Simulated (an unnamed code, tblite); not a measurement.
## Redistribution: C5H12 + CCl3F → C4H9Cl + C2H3Cl2F

Species: C5H12 (isopentane) `CCC(C)C`, singlet; CCl3F (trichlorofluoromethane) `FC(Cl)(Cl)Cl`, singlet; C4H9Cl `CCC(C)Cl`, singlet; C2H3Cl2F (1,1-dichloro-1-fluoroethane) `CC(F)(Cl)Cl`, singlet. The partners trade CH3 for Cl; both sit on C, so the bond types are kept.

Shapes, held fixed at every level: PBE0-D4/def2-TZVP. Flexible molecules stand in one conformer, not always the lowest. Programs: unnamed code, tblite 0.8.0. Electronic energies: no zero-point or thermal term.

Q: Estimate ΔE of this reaction.

A: The highest level, CCSD(T)/CBS estimate, gives ΔE = -65.0 kJ/mol; the levels span -82.8 to -56.6. The column of differences is taken from that level and isn't an error. No measured value is set beside it here. The CBS estimate extrapolates MP2 from def2-TZVPP and def2-QZVPP and adds CCSD(T) − MP2 in the triple-zeta set, cores frozen.

```csv
level,kind,ΔE (kJ/mol),less CCSD(T)/CBS estimate
GFN2-xTB,semi-empirical,-57.3,+7.7
HF/def2-SVP,Hartree–Fock,-82.8,-17.8
PBE-D4/def2-TZVPP,GGA,-56.6,+8.4
r2SCAN-D4/def2-TZVPP,meta-GGA,-63.5,+1.5
wB97X-V/def2-TZVPP,range-separated hybrid,-64.3,+0.7
B2PLYP/def2-TZVPP,double hybrid,-65.1,-0.1
CCSD/def2-SVP,coupled cluster or CI,-64.3,+0.7
CCSD(T)/CBS estimate,coupled cluster or CI,-65.0,0.0
```

The unnamed code was a development build.
